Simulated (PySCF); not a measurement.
# CH4NSi (SMILES [H]/N=C/[SiH2]), run twice

Wanted: the charge distribution of CH4NSi, UHCTH407/x2c-SVPall (sfX2C, density fitting, IEF-PCM pyridine).

The results are computed with PySCF 2.14.0.

7 further runs of the same task are left out: 3 that didn't finish, 4 set aside as unsound or not needed.

**1. The system as given**

CH4NSi has 7 atoms, charge 0, and is taken as a doublet. As SMILES, `[H]/N=C/[SiH2]`. The coordinates come from a GFN2-xTB relaxation.

Bond lengths: N1–C2 1.286 Å, C2–Si3 1.829 Å, N1–H4 1.018 Å, C2–H5 1.102 Å, Si3–H6 1.445 Å, Si3–H7 1.453 Å. Angles: N1–C2–Si3 119.7°, N1–C2–H5 123.0°, Si3–C2–H5 117.4°, C2–N1–H4 114.6°, C2–Si3–H6 123.1°, C2–Si3–H7 118.6°, H6–Si3–H7 118.3°.

**2. First attempt**

The input, run.py:

```python
from pyscf import gto, dft, solvent
from pyscf import df

system = gto.M(
    atom='''
N
C 1 1.285946
Si 2 1.828695 1 119.65598
H 1 1.018398 2 114.55275 3 179.9096
H 2 1.101603 1 122.97297 4 -0.10621
H 3 1.445211 2 123.05912 5 -179.84356
H 3 1.452682 6 118.33554 2 -179.83833
''',
    basis='x2c-svpallq',
    spin=1,
    charge=0,
    max_memory=1860,
    verbose=4,
)

ks = dft.UKS(system)
ks.xc = 'hcth407'
ks = ks.x2c()
ks = ks.density_fit(auxbasis=df.aug_etb(system, beta=2.0))
ks = ks.PCM()
ks.with_solvent.method = 'IEF-PCM'
ks.with_solvent.eps = 12.978
ks.max_cycle = 100
ks = ks.newton()
ks.kernel()

e_tot = ks.e_tot
print('E(%s) = %.9f' % ('HCTH407', e_tot))
dip = ks.dip_moment()
pop, q = ks.mulliken_pop()
quad = ks.quad_moment()
```

Started as:

```
OMP_NUM_THREADS=1 python run.py
```

Standard output:

```text
pyscf.lib.exceptions.BasisNotFoundError: x2c-svpallq
```

Wall time 0.65 s (1 thread of Intel Xeon Platinum 8488C (Sapphire Rapids), shared host); peak memory 0.12 GiB.

**3. What went wrong**

The program refused the input.

The log says `pyscf.lib.exceptions.BasisNotFoundError: x2c-svpallq`. The cause is that the input text is malformed or holds a word that the program doesn't know.

**4. The mended input**

The input, input.py:

```python
# N=C[SiH2]
from pyscf import gto, dft, solvent
from pyscf import df

mol = gto.M(
    atom='''
N
C 1 1.285946
Si 2 1.828695 1 119.65598
H 1 1.018398 2 114.55275 3 179.9096
H 2 1.101603 1 122.97297 4 -0.10621
H 3 1.445211 2 123.05912 5 -179.84356
H 3 1.452682 6 118.33554 2 -179.83833
''',
    max_memory=1860,
    basis='x2c-svpall',
    spin=1,
    verbose=4,
)

calc0 = dft.UKS(mol)
calc0.xc = 'hcth407'
calc0 = calc0.sfx2c1e()
calc0 = calc0.density_fit(auxbasis=df.aug_etb(mol, beta=2.0))
calc0 = calc0.PCM()
calc0.with_solvent.method = 'IEF-PCM'
calc0.with_solvent.eps = 12.978  # pyridine
calc0.max_cycle = 100
calc0 = calc0.newton()
calc0.kernel()

energy = calc0.e_tot
print('E(%s) = %.9f' % ('HCTH407', energy))
calc0.analyze()
quad = calc0.quad_moment()
```

Started as:

```
OMP_NUM_THREADS=1 python input.py
```

Standard output:

```text
PySCF version 2.14.0

[... 108 lines left out ...]
Solvent Energy = -0.0056321729063442
[... 12 lines left out ...]
Solvent Energy = -0.0056418336351277
[... 7 lines left out ...]
Nuclear Repulsion Energy =              91.149024001980479
[... 2 lines left out ...]
Two-electron Coulomb Energy =          269.383353101041621
[... 5 lines left out ...]
MO #2   energy= -13.9893482367844  | -13.9859013366347  occ= 1 | 1
[... 97 lines left out ...]
Dipole moment(X, Y, Z, Debye):  1.46407,  0.00038, -1.16249
Traceless quadrupole moment (Debye*A):
```

Run time: 35 s. Hardware: 1 thread of Intel Xeon Platinum 8488C (Sapphire Rapids), shared host; peak memory 0.44 GiB.

Atomic charges (e):

```csv
atom,Mulliken
N1,-0.216
C2,-0.089
Si3,+0.200
H4,+0.111
H5,+0.038
H6,-0.016
H7,-0.028
```

**5. Summary of results**

At UHCTH407/x2c-SVPall (sfX2C, density fitting, IEF-PCM pyridine):

| quantity | value |
| --- | --- |
| total energy | -385.17189 Eh |
| dipole moment | 1.87 D |
| HOMO energy (highest over α and β) | -4.69 eV |
| LUMO energy (lowest over α and β) | -3.39 eV |
| solvent term in the energy | -14.8 kJ/mol |
| ⟨S²⟩ | 0.763 |

In words: Mulliken charges run from -0.22 on N1 to +0.20 on Si3.
